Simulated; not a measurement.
The input, for the program:

```yaml
crystal:
  periodic: [false, false, false]
  atoms:
    - {symbol: P, position_ang: [0.000000, -0.073251, 1.677736]}
    - {symbol: Ga, position_ang: [0.000000, 0.012903, -0.768648]}
    - {symbol: H, position_ang: [0.000000, 1.358469, 1.613810]}
basis:
  gaussian: {orbitals: cc-pVDZ}
magnetization: {spin_polarized: true, initial_magnetization: 3}
correlation: {method: bccd_t, electrons: valence, diis_vectors: 2}
```

```sh
$ dft run in.yaml --threads 1 --pin off --events-out ev --progress --plain --max-ram 2393MiB
```

The program prints:

```
562 factors; integrals over basis functions are off by at most 9.9e-4 eV
mean field evaluation 1: about -61618.5238 eV, gradient 6.4e0 eV
mean field evaluation 2: about -61618.5405 eV, gradient 6.5e0 eV
mean field evaluation 4: about -61619.2570 eV, gradient 1.1e0 eV
mean field evaluation 8: about -61619.3140 eV, gradient 1.9e-1 eV
mean field evaluation 16: about -61619.3169 eV, gradient 2.2e-6 eV
mean field evaluation 32: about -61619.3169 eV, gradient 8.5e-4 eV
mean field evaluation 64: about -61619.3154 eV, gradient 5.4e-2 eV
mean field evaluation 96: about -61619.1498 eV, gradient 1.9e0 eV
mean field evaluation 128: about -61615.3896 eV, gradient 4.6e0 eV
mean field evaluation 160: about -61616.5208 eV, gradient 3.5e-2 eV
mean field evaluation 192: about -61616.5609 eV, gradient 9.5e-1 eV
mean field evaluation 224: about -61616.4922 eV, gradient 3.0e-1 eV
mean field evaluation 256: about -61616.1941 eV, gradient 1.3e-2 eV
mean field evaluation 288: about -61619.2378 eV, gradient 1.9e0 eV
mean field evaluation 320: about -61616.0916 eV, gradient 3.7e0 eV
mean field evaluation 352: about -61619.2032 eV, gradient 1.3e-1 eV
mean field -61619.31690884 eV, -2264.4681293267 hartree, gradient 2.2e-6 eV, S^2 3.800346; 10 other end points of the search recorded, 0 dependent functions left out
determinant -61619.31690884 eV, -2264.4681293267 hartree, with singles and doubles -61624.07523891 eV, -2264.6429947317 hartree
determinant -61619.22205758 eV, -2264.4646436074 hartree, with singles and doubles -61623.93460435 eV, -2264.6378265069 hartree
determinant -61616.59182346 eV, -2264.3679842860 hartree, with singles and doubles -61621.51997520 eV, -2264.5490905223 hartree
determinant -61616.52126624 eV, -2264.3653913561 hartree, with singles and doubles -61621.18421928 eV, -2264.5367517196 hartree
determinant -61616.19411783 eV, -2264.3533688737 hartree, with singles and doubles -61620.42168996 eV, -2264.5087292839 hartree
determinant -61619.31690884 eV, -2264.4681293267 hartree, with singles and doubles -61624.07571650 eV, -2264.6430122826 hartree
determinant -61619.22205758 eV, -2264.4646436074 hartree, with singles and doubles -61623.93520463 eV, -2264.6378485668 hartree
14 core orbitals not correlated: weight in the atoms' cores, before any rotation towards them, 1.000 or more for the frozen orbitals, at most 0.000 for the correlated occupied ones
reference -61619.31690884 eV, -2264.4681293267 hartree; 11, 8 occupied and 25, 28 virtual orbitals, 562 factors
second order -3.85729301 eV of doubles, -0.00000000 eV of singles
cycle   1  -4.75120493 eV  change    7.6e-3 eV  update   6.9e-3
cycle   2  -4.74952787 eV  change    1.7e-3 eV  update   2.0e-3
cycle   3  -4.74850943 eV  change    1.0e-3 eV  update   1.1e-3
cycle   4  -4.74880549 eV  change   -3.0e-4 eV  update   4.7e-4
cycle   5  -4.74914499 eV  change   -3.4e-4 eV  update   2.7e-4
cycle   6  -4.74929651 eV  change   -1.5e-4 eV  update   1.4e-4
cycle   7  -4.74928133 eV  change    1.5e-5 eV  update   6.4e-5
cycle   8  -4.74930347 eV  change   -2.2e-5 eV  update   4.1e-5
cycle   9  -4.74929576 eV  change    7.7e-6 eV  update   1.9e-5
cycle  10  -4.74928938 eV  change    6.4e-6 eV  update   1.0e-5
perturbative correction -0.18328602 eV, -0.0067356370 hartree
Total energy: -61624.24948424 eV, -2264.6493981294 hartree
```

Ran on 1 thread of Arm Neoverse V2, shared host: 9 s wall, 0.14 GiB peak host memory.
